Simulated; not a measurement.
Results of r²SCAN-D4 (PAW) for 1T (CdI2-type) TiSe2 (undistorted form, which takes a superstructure on cooling).

Rigid layers of the crystal as relaxed at this level are moved apart or together:

| run | k mesh | layer repeat (Å) | energy against free layers (meV/Å²) | gap on the mesh (eV) |
|---|---|---|---|---|
| 1 | 12×12×6 | 5.71 | -12.40 | 0.000 |
| 2 | 12×12×6 | 5.86 | -15.63 | 0.000 |
| 3 | 12×12×6 | 6.01 | -17.08 | 0.000 |
| 4 | 12×12×6 | 6.21 | -17.42 | 0.000 |
| 5 | 12×12×6 | 6.51 | -15.86 | 0.000 |
| 6 | 12×12×6 | 7.01 | -11.72 | 0.000 |
| 7 | 12×12×4 | 8.01 | -5.59 | 0.000 |
| 8 | 12×12×4 | 10.01 | -1.49 | 0.000 |

The lowest energy of these points lies at a layer repeat of 6.21 Å.

Spin–orbit coupling is not included.
